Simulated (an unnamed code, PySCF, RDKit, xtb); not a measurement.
# LiBS: a search for the lowest isomer

Task: start from the formula LiBS, draw up candidate structures, narrow them down in stages, and characterise the one that lies lowest at 298.15 K.

Plan: many cheap relaxations first (GFN2-xTB), then density-functional screening, relaxation at B3LYP-D3(BJ)/def2-SVP, vibrations and a final energy. The numbers are computed, not measured.

7 further runs of the same task are left out: 7 set aside as unsound or not needed.

### 1 Drawing up candidates

All bonding patterns within simple valence rules are listed by program: one Lewis structure each, at most two rings and one unusual centre or charged pair. O–O, O–halogen and N–halogen bonds and N–N–N chains are not drawn. That gives 3 candidates.

| label | SMILES | spin |
| --- | --- | --- |
| c429 | [Li][B]=S | singlet |
| c521 | [Li-]1[B]=[S+]1 | singlet |
| c643 | [Li][S]#B | singlet |

Candidates are built by distance geometry, with a force field where one applies, in up to four conformers (letters a to d). 2 starts with atoms placed at random are added, to find patterns that the rules miss.

### 2 Search with GFN2-xTB

All 5 starts are relaxed the same way. One of them, c458 (atoms placed at random), in full:

Input file start.xyz:

```xyz
3
c458
B      0.705960     0.566340     0.492140
Li    -0.314110    -0.267600    -0.917770
S     -0.427570    -1.124610     1.139020
```

Launch:

```console
$ xtb start.xyz --gfn 2 --opt
```

Output (excerpt; [...] marks lines left out):

```text
* xtb version 6.7.1
[...]
          :  # basis functions                  18          :
[...]
          :  # electrons                        10          :
[...]
          :  Hamiltonian                  GFN2-xTB          :
[...]
          :  net charge                          0          :
          :  unpaired electrons                  0          :
[...]
   *** convergence criteria satisfied after 19 iterations ***
[...]
   *** GEOMETRY OPTIMIZATION CONVERGED AFTER 22 ITERATIONS ***
[...]
   *** convergence criteria satisfied after 3 iterations ***
[...]
         ::                     SUMMARY                     ::
         :::::::::::::::::::::::::::::::::::::::::::::::::::::
         :: total energy              -4.726688964472 Eh    ::
         :: gradient norm              0.000017606331 Eh/a0 ::
         :: HOMO-LUMO gap              3.660893819872 eV    ::
         ::.................................................::
         :: SCC energy                -4.768745365266 Eh    ::
         :: -> isotropic ES            0.029441602103 Eh    ::
         :: -> anisotropic ES          0.005128477886 Eh    ::
         :: -> anisotropic XC         -0.009239468602 Eh    ::
         :: -> dispersion             -0.001098004133 Eh    ::
         :: repulsion energy           0.042056400794 Eh    ::
         :: add. restraining           0.000000000000 Eh    ::
         :: total charge              -0.000000000000 e     ::
         :::::::::::::::::::::::::::::::::::::::::::::::::::::
[...]
         5        2.0000           -0.3361404              -9.1468 (HOMO)
         6                         -0.2016051              -5.4860 (LUMO)
[...]
     #   Z          covCN         q      C6AA      α(0)
     1   5          1.731     0.110    41.122    13.513
     2   3          0.834     0.275    44.215    20.775
     3  16          0.910    -0.384   155.885    21.118
[...]
     #   Z sym  total        # sym  WBO       # sym  WBO       # sym  WBO
 ---------------------------------------------------------------------------
     1   5      3.161 --     3      2.244     2      0.917
     2   3      1.015 --     1      0.917
     3  16      2.342 --     1      2.244
 ---------------------------------------------------------------------------
[...]
molecular dipole:
                 x           y           z       tot (Debye)
 q only:        0.035       0.764      -2.081
   full:        0.055       1.159      -3.152       8.538
molecular quadrupole (traceless):
[...]
          | TOTAL ENERGY               -4.726688964472 Eh   |
          | GRADIENT NORM               0.000017606331 Eh/α |
          | HOMO-LUMO GAP               3.660893819872 eV   |
           -------------------------------------------------
[...]
```

### 3 What the search left

5 of the 5 relaxations converged; 3 ended on a minimum already found. 2 distinct structures remain:

| label | start | SMILES after | spin | energy (kcal/mol) |
| --- | --- | --- | --- | --- |
| c458 | random and drawn | [Li][B]=S | singlet | 0.0 |
| c643a | drawn | [Li][S]#B | singlet | 33.2 |

### 4 Single points on the low minima

A choice of the minima (the low ones first, few conformers of a pattern, up to a cap) and the lowest that fell apart get a single point at r2SCAN-D4/def2-SVP on the tight-binding geometry, and one at HF/STO-3G for comparison. The lowest singlets are also tried as triplets at the same geometry (label ending in t). The first, c458:

Input file input.yaml:

```yaml
crystal:
  periodic: [false, false, false]
  atoms:
    - {symbol: B, position_ang: [-0.014805, -0.321514, 0.360814]}
    - {symbol: Li, position_ang: [0.018318, 0.372559, -1.525311]}
    - {symbol: S, position_ang: [-0.039233, -0.876914, 1.877887]}
basis:
  gaussian: {orbitals: def2-SVP}
hamiltonian: {xc: {name: r2SCAN}, dispersion: d4}
scf: {lower_state_search: off}
```

Launch:

```console
$ dft run input.yaml --threads 1 --pin off --max-ram 2610MiB --events-out events.jsonl --progress --plain --runs-dir runs
```

Output:

```text
Warning: RAYON_NUM_THREADS=1 ignored (pool sized by the plan → 1); use --threads N
Functional definition: r2SCAN
  name "r2SCAN"
  parameter k0 = 0.174
  parameter k1 = 0.065
  parameter a1 = 4.9479
  exchange = r2scan_x(k0 = k0, k1 = k1, a1 = a1)
  correlation = r2scan_c
these checks for a lower state are left out or cut short: stability, starts, cluster_reference, orbital_swaps, neighbouring_geometries, increment
495 factors; their error is unknown
mean field evaluation 1: about -11707.3692 eV, gradient 3.2e1 eV
mean field evaluation 2: about -11700.2014 eV, gradient 5.1e1 eV
mean field evaluation 4: about -11710.8706 eV, gradient 3.0e0 eV
mean field evaluation 8: about -11710.8616 eV, gradient 6.8e-3 eV
mean field -11710.86159846 eV, -430.3662258361 hartree, gradient 6.3e-6 eV, S^2 0.000000; 0 other end points of the search recorded, 0 dependent functions left out
reference -11710.86161461 eV, -430.3662264298 hartree; 12, 12 occupied and 29, 29 virtual orbitals, 495 factors
Total energy: -11710.87199617 eV, -430.3666079449 hartree
Checks for a lower state left out: stability, starts, cluster_reference, orbital_swaps, neighbouring_geometries, increment
```

Wall time 0.81 s (1 thread of Arm Neoverse V2, shared host).

Relative energies in kcal/mol, each column from its lowest structure that stays in one piece:

| label | SMILES | spin | GFN2-xTB | HF/STO-3G | r2SCAN-D4/def2-SVP |
| --- | --- | --- | --- | --- | --- |
| c458 | [Li][B]=S | singlet | 0.0 | 0.0 | 0.0 |
| c643a | [Li][S]#B | singlet | 33.2 | 32.6 | 28.6 |
| c643at | [Li][S]#B | triplet | – | – | 64.0 |
| c458t | [Li][B]=S | triplet | – | – | 74.6 |

### 5 Relaxing the best candidates

3 candidates are relaxed at B3LYP-D3(BJ)/def2-SVP (chosen among the lowest in one piece, with other spins of them); 1 did not finish. The first, c458:

Input file job.py:

```python
from pyscf import gto, dft
from pyscf.geomopt.geometric_solver import kernel as optimise

mol = gto.M(
    atom=[
    ('B', (-0.014805, -0.321514, 0.360814)),
    ('Li', (0.018318, 0.372559, -1.525311)),
    ('S', (-0.039233, -0.876914, 1.877887)),
],
    basis='def2-svp',
    verbose=3,
    max_memory=1860,
)

mf = dft.RKS(mol)
mf.xc = 'b3lyp'
mf = mf.density_fit(auxbasis='def2-universal-jkfit')
mf.max_cycle = 100
mf.conv_tol = 1e-10
mf.grids.level = 4
mf.disp = 'd3bj'
converged, mol_eq = optimise(mf, maxsteps=100, convergence_set='GAU_TIGHT')
print('converged:', converged)
print(mol_eq.tostring())

mf.reset(mol_eq)
mol = mol_eq
mf.kernel()
if not mf.converged:
    mf = mf.newton().run(mf.mo_coeff, mf.mo_occ)
e_tot = mf.e_tot
print('Final energy', e_tot)
```

Launch:

```console
$ OMP_NUM_THREADS=1 python job.py
```

Output:

```text
#|     Arguments passed to driver run_optimizer():      |#
convergence_set           GAU_TIGHT
maxiter                   100
----------------------------------------------------------
Custom engine selected.
Bonds will be generated from interatomic distances less than 1.20 times sum of covalent radii
9 internal coordinates being used (instead of 9 Cartesians)
Internal coordinate system (atoms numbered from 1):
Distance 1-2
Distance 1-3
LinearAngleX 2-1-3
LinearAngleY 2-1-3
Translation-X 1-3
Translation-Y 1-3
Translation-Z 1-3
Rotation-A 1-3
Rotation-B 1-3
Rotation-C 1-3
> ===== Optimization Info: ====
> Job type: Energy minimization
> Maximum number of optimization cycles: 100
> Initial / maximum trust radius (Angstrom): 0.100 / 0.300
> Convergence Criteria:
> Will converge when all 5 criteria are reached:
>  |Delta-E| < 1.00e-06
>  RMS-Grad  < 1.00e-05
>  Max-Grad  < 1.50e-05
>  RMS-Disp  < 4.00e-05
>  Max-Disp  < 6.00e-05
> === End Optimization Info ===

Geometry optimization cycle 1
Cartesian coordinates (Angstrom)
 Atom        New coordinates             dX        dY        dZ
   B  -0.014805  -0.321514   0.360814    0.000000  0.000000  0.000000
  Li   0.018318   0.372559  -1.525311    0.000000  0.000000  0.000000
   S  -0.039233  -0.876914   1.877887    0.000000  0.000000  0.000000

WARN: Mole.unit (angstrom) is changed to Bohr

converged SCF energy = -430.446371753677
--------------- DFRKS_Scanner gradients ---------------
         x                y                z
0 B    -0.0000870444    -0.0018207677     0.0049563627
1 Li    -0.0002187737    -0.0048078859     0.0131053494
2 S     0.0003050006     0.0066310334    -0.0180601910
----------------------------------------------
cycle 1: E = -430.446371754  dE = -430.446  norm(grad) = 0.0243523
Step    0 : Gradient = 1.406e-02/1.924e-02 (rms/max) Energy = -430.4463717537
Hessian Eigenvalues: 5.00000e-02 5.00000e-02 5.00000e-02 ... 2.49981e-01 2.50000e-01 4.82928e-01

Geometry optimization cycle 2
Cartesian coordinates (Angstrom)
 Atom        New coordinates             dX        dY        dZ
   B  -0.015050  -0.328805   0.380867   -0.000245 -0.007291  0.020053
  Li   0.019308   0.394495  -1.585193    0.000990  0.021936 -0.059882
   S  -0.039952  -0.891635   1.917668   -0.000719 -0.014721  0.039781
converged SCF energy = -430.447981815013
--------------- DFRKS_Scanner gradients ---------------
         x                y                z
0 B    -0.0000169629     0.0000745894    -0.0002695237
1 Li    -0.0000169895    -0.0005513776     0.0015335249
2 S     0.0000330952     0.0004792581    -0.0012627984
----------------------------------------------
cycle 2: E = -430.447981815  dE = -0.00161006  norm(grad) = 0.0021354
Step    1 : Displace = 4.591e-02/6.377e-02 (rms/max) Trust = 1.000e-01 (=) Grad = 1.233e-03/1.630e-03 (rms/max) E (change) = -430.4479818150 (-1.610e-03) Quality = 1.069
Hessian Eigenvalues: 5.00000e-02 5.00000e-02 5.00000e-02 ... 2.49981e-01 2.49998e-01 4.78861e-01

Geometry optimization cycle 3
Cartesian coordinates (Angstrom)
 Atom        New coordinates             dX        dY        dZ
   B  -0.014984  -0.329812   0.383861    0.000066 -0.001007  0.002994
  Li   0.019398   0.397180  -1.592716    0.000091  0.002685 -0.007523
   S  -0.040078  -0.893400   1.922154   -0.000126 -0.001766  0.004486
converged SCF energy = -430.44800385508
--------------- DFRKS_Scanner gradients ---------------
         x                y                z
0 B    -0.0000157109     0.0000671401    -0.0002437368
1 Li     0.0000039029    -0.0000825474     0.0002543645
2 S     0.0000109404     0.0000179488    -0.0000093699
----------------------------------------------
cycle 3: E = -430.448003855  dE = -2.20401e-05  norm(grad) = 0.000369083
Step    2 : Displace = 5.688e-03/7.985e-03 (rms/max) Trust = 1.414e-01 (+) Grad = 2.131e-04/2.675e-04 (rms/max) E (change) = -430.4480038551 (-2.204e-05) Quality = 1.142
Hessian Eigenvalues: 4.99984e-02 5.00000e-02 5.00000e-02 ... 2.49923e-01 2.49981e-01 4.85870e-01

Geometry optimization cycle 4
Cartesian coordinates (Angstrom)
 Atom        New coordinates             dX        dY        dZ
   B  -0.014884  -0.329980   0.384540    0.000099 -0.000168  0.000679
  Li   0.019388   0.397614  -1.594109   -0.000010  0.000434 -0.001393
   S  -0.040135  -0.893762   1.922821   -0.000056 -0.000362  0.000667
converged SCF energy = -430.448004430181
--------------- DFRKS_Scanner gradients ---------------
         x                y                z
0 B    -0.0000161224    -0.0000021892    -0.0000453207
1 Li     0.0000067551     0.0000046627     0.0000128634
2 S     0.0000085043     0.0000000856     0.0000337216
----------------------------------------------
cycle 4: E = -430.44800443  dE = -5.75101e-07  norm(grad) = 6.1327e-05
Step    3 : Displace = 1.033e-03/1.455e-03 (rms/max) Trust = 2.000e-01 (+) Grad = 3.541e-05/4.815e-05 (rms/max) E (change) = -430.4480044302 (-5.751e-07) Quality = 1.046
Hessian Eigenvalues: 4.99303e-02 5.00000e-02 5.00000e-02 ... 2.48457e-01 2.49981e-01 4.87542e-01

Geometry optimization cycle 5
Cartesian coordinates (Angstrom)
 Atom        New coordinates             dX        dY        dZ
   B  -0.014800  -0.329946   0.384599    0.000084  0.000034  0.000059
  Li   0.019366   0.397580  -1.594188   -0.000023 -0.000034 -0.000079
   S  -0.040167  -0.893849   1.922798   -0.000032 -0.000087 -0.000023
converged SCF energy = -430.448004440366
--------------- DFRKS_Scanner gradients ---------------
         x                y                z
0 B    -0.0000144141    -0.0000129996    -0.0000082854
1 Li     0.0000059557     0.0000079010     0.0000007779
2 S     0.0000076013     0.0000076601     0.0000087700
----------------------------------------------
cycle 5: E = -430.44800444  dE = -1.01855e-08  norm(grad) = 2.71528e-05
Step    4 : Displace = 9.102e-05/1.217e-04 (rms/max) Trust = 2.828e-01 (+) Grad = 1.568e-05/2.110e-05 (rms/max) E (change) = -430.4480044404 (-1.019e-08) Quality = 1.670
Hessian Eigenvalues: 4.12270e-02 5.00000e-02 5.00000e-02 ... 1.12839e-01 2.49981e-01 5.54487e-01

Geometry optimization cycle 6
Cartesian coordinates (Angstrom)
 Atom        New coordinates             dX        dY        dZ
   B  -0.014567  -0.329834   0.384676    0.000234  0.000112  0.000077
  Li   0.019304   0.397441  -1.594297   -0.000062 -0.000139 -0.000108
   S  -0.040251  -0.894085   1.922699   -0.000084 -0.000236 -0.000099
converged SCF energy = -430.448004455069
--------------- DFRKS_Scanner gradients ---------------
         x                y                z
0 B    -0.0000087234    -0.0000203362     0.0000324309
1 Li     0.0000033655     0.0000084419    -0.0000097053
2 S     0.0000045172     0.0000144600    -0.0000214700
----------------------------------------------
cycle 6: E = -430.448004455  dE = -1.47029e-08  norm(grad) = 4.90782e-05
Step    5 : Displace = 2.209e-04/3.106e-04 (rms/max) Trust = 3.000e-01 (+) Grad = 2.834e-05/3.926e-05 (rms/max) E (change) = -430.4480044551 (-1.470e-08) Quality = 1.506
Hessian Eigenvalues: 2.89498e-02 5.00000e-02 5.00000e-02 ... 8.89210e-02 2.49981e-01 6.23647e-01

Geometry optimization cycle 7
Cartesian coordinates (Angstrom)
 Atom        New coordinates             dX        dY        dZ
   B  -0.014349  -0.329736   0.384696    0.000217  0.000098  0.000020
  Li   0.019252   0.397286  -1.594352   -0.000052 -0.000155 -0.000055
   S  -0.040320  -0.894318   1.922592   -0.000069 -0.000233 -0.000107
converged SCF energy = -430.44800446353
--------------- DFRKS_Scanner gradients ---------------
         x                y                z
0 B    -0.0000030855    -0.0000141432     0.0000339560
1 Li     0.0000008474     0.0000048739    -0.0000081028
2 S     0.0000014123     0.0000118375    -0.0000246047
----------------------------------------------
cycle 7: E = -430.448004464  dE = -8.46131e-09  norm(grad) = 4.69063e-05
Step    6 : Displace = 1.940e-04/2.733e-04 (rms/max) Trust = 3.000e-01 (=) Grad = 2.708e-05/3.691e-05 (rms/max) E (change) = -430.4480044635 (-8.461e-09) Quality = 1.604
Hessian Eigenvalues: 2.25910e-02 5.00000e-02 5.00000e-02 ... 7.78345e-02 2.49981e-01 5.53786e-01

Geometry optimization cycle 8
Cartesian coordinates (Angstrom)
 Atom        New coordinates             dX        dY        dZ
   B  -0.014226  -0.329706   0.384671    0.000123  0.000030 -0.000025
  Li   0.019234   0.397180  -1.594372   -0.000018 -0.000106 -0.000020
   S  -0.040347  -0.894478   1.922521   -0.000027 -0.000160 -0.000071
converged SCF energy = -430.448004466376
--------------- DFRKS_Scanner gradients ---------------
         x                y                z
0 B     0.0000003039    -0.0000022064     0.0000112331
1 Li    -0.0000005482     0.0000012830    -0.0000025690
2 S    -0.0000005740     0.0000034922    -0.0000074195
----------------------------------------------
cycle 8: E = -430.448004466  dE = -2.84604e-09  norm(grad) = 1.43967e-05
Step    7 : Displace = 6.865e-05/9.536e-05 (rms/max) Trust = 3.000e-01 (=) Grad = 8.312e-06/1.145e-05 (rms/max) E (change) = -430.4480044664 (-2.846e-09) Quality = 1.371
Hessian Eigenvalues: 2.09886e-02 4.99997e-02 5.00000e-02 ... 7.97248e-02 2.49981e-01 4.79326e-01

Geometry optimization cycle 9
Cartesian coordinates (Angstrom)
 Atom        New coordinates             dX        dY        dZ
   B  -0.014211  -0.329739   0.384642    0.000016 -0.000033 -0.000029
  Li   0.019245   0.397148  -1.594373    0.000011 -0.000032 -0.000002
   S  -0.040336  -0.894531   1.922496    0.000011 -0.000052 -0.000025
converged SCF energy = -430.448004466561
--------------- DFRKS_Scanner gradients ---------------
         x                y                z
0 B     0.0000005472     0.0000018500     0.0000003834
1 Li    -0.0000006321     0.0000002198     0.0000002008
2 S    -0.0000007335     0.0000004985     0.0000006607
----------------------------------------------
cycle 9: E = -430.448004467  dE = -1.84571e-10  norm(grad) = 2.36226e-06
Step    8 : Displace = 1.053e-05/1.354e-05 (rms/max) Trust = 3.000e-01 (=) Grad = 1.364e-06/1.967e-06 (rms/max) E (change) = -430.4480044666 (-1.846e-10) Quality = 0.661
Hessian Eigenvalues: 2.09886e-02 4.99997e-02 5.00000e-02 ... 7.97248e-02 2.49981e-01 4.79326e-01
Converged! =D

converged: True
B          -0.01421095       -0.32973866        0.38464175
Li          0.01924467        0.39714828       -1.59437342
S          -0.04033588       -0.89453068        1.92249571
converged SCF energy = -430.448004466561
Final energy -430.4480044665611
```

Energy change by step (eV): 0.0000, -0.0438, -0.0444, -0.0444, -0.0444, -0.0444, -0.0444, -0.0444, -0.0444.

After the run. Bond lengths: B1–Li2 2.109 Å, B1–S3 1.638 Å. Angles: Li2–B1–S3 180.0°.

### 6 Ranking at B3LYP-D3(BJ)/def2-SVP

| label | spin | r2SCAN-D4/def2-SVP (kcal/mol) | B3LYP-D3(BJ)/def2-SVP, relaxed (kcal/mol) | note |
| --- | --- | --- | --- | --- |
| c458 | singlet | 0.0 | 0.0 |  |
| c643a | singlet | 28.6 | 8.6 | rearranged to [Li]1[B][S]1 ‡ |

‡ marks the bonded skeleton alone, with all bonds drawn single: no Lewis structure was assigned that passes a check against the bond lengths.

c458: Bond lengths: B1–Li2 2.109 Å, B1–S3 1.638 Å. Angles: Li2–B1–S3 180.0°.

c643a: Bond lengths: B1–Li2 2.069 Å, B1–S3 1.676 Å, Li2–S3 2.488 Å. Angles: B1–Li2–S3 41.9°, Li2–B1–S3 82.6°, B1–S3–Li2 55.5°.

### 7 Vibrations and thermal terms

The lowest few in one piece go on as finalists. Harmonic vibrations at B3LYP-D3(BJ)/def2-SVP test each finalist and give the zero-point energy and the thermal terms. The first, c458:

Input file input.yaml:

```yaml
crystal:
  periodic: [false, false, false]
  atoms:
    - {symbol: B, position_ang: [0.000000, 0.000000, -0.156685]}
    - {symbol: Li, position_ang: [0.000000, 0.000000, 1.951865]}
    - {symbol: S, position_ang: [0.000000, 0.000000, -1.795180]}
basis:
  gaussian: {orbitals: def2-SVP}
hamiltonian: {xc: {name: B3LYP}, dispersion: d3bj}
scf: {lower_state_search: off}
phonons: {}
```

Launch:

```console
$ dft run input.yaml --threads 1 --pin off --max-ram 2610MiB --events-out events.jsonl --progress --plain --runs-dir runs
```

Output (excerpt; [...] marks lines left out):

```text
Warning: RAYON_NUM_THREADS=1 ignored (pool sized by the plan → 1); use --threads N
Functional definition: B3LYP
  name "B3LYP"
[...]
476 factors; integrals over basis functions are off by at most 3.6e-4 eV
[...]
mean field -11712.97504859 eV, -430.4438936961 hartree, gradient 4.7e-7 eV, S^2 0.000000; 0 other end points of the search recorded, 0 dependent functions left out
[...]
reference -11712.97526146 eV, -430.4439015188 hartree; 12, 12 occupied and 29, 29 virtual orbitals, 476 factors
[...]
476 factors; integrals over basis functions are off by at most 3.6e-4 eV
mean field -11712.97504532 eV, -430.4438935759 hartree, gradient 1.2e-6 eV, S^2 0.000000; 0 other end points of the search recorded, 0 dependent functions left out
[...]
reference -11712.97525819 eV, -430.4439013986 hartree; 12, 12 occupied and 29, 29 virtual orbitals, 476 factors
[...]
476 factors; integrals over basis functions are off by at most 3.6e-4 eV
[...]
reference -11712.97508135 eV, -430.4438949001 hartree; 12, 12 occupied and 29, 29 virtual orbitals, 476 factors
[...]
476 factors; integrals over basis functions are off by at most 3.6e-4 eV
mean field -11712.97497328 eV, -430.4438909285 hartree, gradient 3.3e-6 eV, S^2 0.000000; 0 other end points of the search recorded, 0 dependent functions left out
[...]
reference -11712.97518612 eV, -430.4438987501 hartree; 12, 12 occupied and 29, 29 virtual orbitals, 476 factors
Total energy: -11713.08675022 eV, -430.4479986552 hartree
Atom 0 at     0.000000     0.000000    -0.156685 Å, force     0.000000    -0.000000    -0.000101 eV/Å
Atom 1 at     0.000000     0.000000     1.951865 Å, force    -0.000000     0.000000    -0.000018 eV/Å
Atom 2 at     0.000000     0.000000    -1.795180 Å, force    -0.000000     0.000000     0.000119 eV/Å
Dipole moment:    -0.000000    -0.000000     1.654241 e Å
Vibrations: 192.24 192.24 503.72 1231.05 cm⁻¹, zero-point energy 0.131377 eV
Checks for a lower state left out: stability, starts, cluster_reference, orbital_swaps, neighbouring_geometries, increment
```

Wall time 9.6 s (1 thread of Arm Neoverse V2, shared host).

### 8 Thermal terms of the finalists

At 298.15 K and 1 atm, ideal gas, rigid rotor and harmonic oscillator:

| label | SMILES | spin | point group | lowest mode (cm⁻¹) | zero-point (kcal/mol) | G − E (kcal/mol) |
| --- | --- | --- | --- | --- | --- | --- |
| c458 | [Li][B]=S | singlet | C∞v | 192 | 3.0 | -11.5 |
| c643a | [Li]1[B][S]1 ‡ | singlet | Cs | 166 | 2.5 | -13.2 |

‡ marks the bonded skeleton alone, with all bonds drawn single: no Lewis structure was assigned that passes a check against the bond lengths.

[end of part 1 of 2]
